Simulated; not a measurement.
# C2H4O: composite energy at a relaxed geometry in Python

A script is to give a composite energy at a relaxed geometry; the system is C2H4O.

Computed with the Python package of the program. The levels of theory stand in the script.

### 1 The structure

Bond lengths: C1–O2 1.401 Å, O2–C3 1.404 Å, C1–H4 1.109 Å, C3–H5 1.114 Å, C3–H6 1.109 Å, C3–H7 1.114 Å. Angles: C1–O2–C3 107.0°, O2–C1–H4 109.5°, O2–C3–H5 111.2°, O2–C3–H6 108.6°, O2–C3–H7 111.2°, H5–C3–H6 107.6°, H5–C3–H7 110.5°, H6–C3–H7 107.6°.

No structure file is read: the coordinates are typed or built in the script.

### 2 Script

Contents of c2h4o_composite.py:

```python
import itertools

import dft
from ase.data import atomic_numbers, covalent_radii
import numpy as np

molecule = (
    dft.Crystal.molecule()
    .atom("C", [1.394, 0.4413, 0.0259])
    .atom("O", [0.3837, -0.2682, -0.636])
    .atom("C", [-0.7792, -0.1514, 0.1428])
    .atom("H", [2.3353, 0.3753, -0.5575])
    .atom("H", [-0.6364, -0.603, 1.1511])
    .atom("H", [-1.5985, -0.7059, -0.3594])
    .atom("H", [-1.099, 0.9119, 0.2332])
)

base = molecule.calculation()
base = base.basis(gaussian="def2-SVP").functional("b3lyp")
base = base.spin("collinear", total=2)
symbols = [site.symbol for site in molecule.cartesian_sites]
start = np.array([site.position_ang for site in molecule.cartesian_sites], dtype=float)
data = base.relax(force_tolerance=0.01).run().report
end = np.array(data["positions_ang"])
radius = [covalent_radii[atomic_numbers[s]] for s in symbols]
span = lambda where, i, j: np.linalg.norm(where[i] - where[j])
bonded = [(i, j) for i, j in itertools.combinations(range(len(symbols)), 2) if min(span(start, i, j), span(end, i, j)) < 1.2 * (radius[i] + radius[j])]
print("pair        before    after (A)")
for i, j in bonded:
    print(f"{symbols[i]}{i}-{symbols[j]}{j}".ljust(10), f"{span(start, i, j):8.4f} {span(end, i, j):8.4f}")

minimum = dft.Crystal.molecule()
for symbol, place in zip(symbols, end):
    minimum = minimum.atom(symbol, place.tolist())
at_minimum = minimum.calculation().spin("collinear", total=2)
level = lambda method, basis: at_minimum.basis(gaussian=basis).correlation(method).run().report
small, large, cluster = level("mp2", "cc-pVDZ"), level("mp2", "cc-pVTZ"), level("ccsd_t", "cc-pVDZ")
corr = lambda each: (each["free_energy_ev"] - each["reference_energy_ev"]) / 27.211386246
mp2_limit = (27 * corr(large) - 8 * corr(small)) / 19
pieces = {"HF / cc-pVTZ": large["reference_energy_ev"] / 27.211386246, "MP2 correlation, DZ-TZ limit": mp2_limit, "CCSD(T) - MP2 / cc-pVDZ": corr(cluster) - corr(small)}
for name, value in pieces.items():
    print(f"{name:32s} {value:14.6f} Ha")
print(f"{'sum':32s} {sum(pieces.values()):14.6f} Ha")
print("T1 diagnostic", round(cluster["correlation"]["coupled_cluster"]["t1_diagnostic"], 4))
```

### 3 What the engine is handed

The package turns the script's settings into the engine's input (first run):

```yaml
crystal:
  periodic: [false, false, false]
  atoms:
    - { symbol: C, position_ang: [1.394, 0.4413, 0.0259] }
    - { symbol: O, position_ang: [0.3837, -0.2682, -0.636] }
    - { symbol: C, position_ang: [-0.7792, -0.1514, 0.1428] }
    - { symbol: H, position_ang: [2.3353, 0.3753, -0.5575] }
    - { symbol: H, position_ang: [-0.6364, -0.603, 1.1511] }
    - { symbol: H, position_ang: [-1.5985, -0.7059, -0.3594] }
    - { symbol: H, position_ang: [-1.099, 0.9119, 0.2332] }
basis:
  gaussian:
    orbitals: def2-SVP
hamiltonian:
  xc: b3lyp
magnetization:
  spin_polarized: true
  initial_magnetization: 2.0
relax:
  f_tol: 0.01
```

### 4 Launch

Command:

```bash
$ python c2h4o_composite.py
```

Output:

```text
pair        before    after (A)
C0-O1        1.4008   1.3189
C0-H3        1.1094   1.1051
O1-C2        1.4045   1.4335
C2-H4        1.1140   1.1017
C2-H5        1.1095   1.0982
C2-H6        1.1140   1.1032
HF / cc-pVTZ                        -152.860342 Ha
MP2 correlation, DZ-TZ limit          -0.568262 Ha
CCSD(T) - MP2 / cc-pVDZ               -0.048121 Ha
sum                                 -153.476725 Ha
T1 diagnostic 0.0194
```

Wall time 56 s (1 thread of Arm Neoverse V1, shared host); peak memory 0.34 GiB.

### 5 How the relaxation of run 0 went

Relaxation path:

```csv
step,E - E(step 1) (eV),largest force component (eV/Å)
1,0.0000,2.7168
2,-0.2407,1.2007
3,-0.2934,0.6845
4,-0.2990,0.2841
5,-0.3004,0.0188
6,-0.3004,0.0052
7,-0.3008,0.0341
8,-0.3011,0.0130
9,-0.3023,0.1977
10,-0.3077,0.2706
11,-0.3152,0.0946
12,-0.3530,0.1663
13,-0.2763,1.5144
14,-0.3690,0.1595
15,-0.3787,0.0805
16,-0.3806,0.0783
17,-0.3809,0.0389
18,-0.3811,0.0293
19,-0.3811,0.0129
20,-0.3811,0.0058
```

Step 1 is the start. Step 13 was tried and not accepted.

Before: Bond lengths: C1–O2 1.401 Å, O2–C3 1.404 Å, C1–H4 1.109 Å, C3–H5 1.114 Å, C3–H6 1.109 Å, C3–H7 1.114 Å. Angles: C1–O2–C3 107.0°, O2–C1–H4 109.5°, O2–C3–H5 111.2°, O2–C3–H6 108.6°, O2–C3–H7 111.2°, H5–C3–H6 107.6°, H5–C3–H7 110.5°, H6–C3–H7 107.6°.

After: Bond lengths: C1–O2 1.319 Å, O2–C3 1.434 Å, C1–H4 1.105 Å, C3–H5 1.102 Å, C3–H6 1.098 Å, C3–H7 1.103 Å. Angles: C1–O2–C3 118.8°, O2–C1–H4 123.9°, O2–C3–H5 110.5°, O2–C3–H6 106.9°, O2–C3–H7 110.6°, H5–C3–H6 109.7°, H5–C3–H7 109.2°, H6–C3–H7 109.8°.

Run 0 is this relaxation; the runs after it count from 1.

### 6 What each run gave

From the records of these 3 runs:

| run | basis | method | energy (eV) | <S²> | iterations in all | CPU time (s) |
| --- | --- | --- | --- | --- | --- | --- |
| 1 | cc-pVDZ | mp2 | -4169.5817 | 2.01 | 15 | 0.45 |
| 2 | cc-pVTZ | mp2 | -4173.7765 | 2.01 | 13 | 2.4 |
| 3 | cc-pVDZ | ccsd_t | -4170.8911 | 2.01 | 23 | 4.8 |

### 7 Outcome

| quantity | value |
| --- | --- |
| T1 diagnostic | 0.0194 |
| composite energy | -153.476725 Ha |
| runs compared | 3 |

The dearest, run 3, took some 11 times as long as run 1. A T1 diagnostic under about 0.02 supports a single-reference treatment, as here. Run 0: After 18 moves the largest shift is 0.549 Å, of atom 4 (H). The sum leaves out core correlation, relativity, the Hartree-Fock basis error and zero-point energy; a DZ-TZ extrapolation is rough. The run takes the species as open-shell (spin multiplicity 3), which needn't be its ground state. b3lyp holds the VWN-RPA fit, as in Gaussian; the form of ORCA and Turbomole is b3lyp5. Inner cores stay frozen, so this is valence correlation.
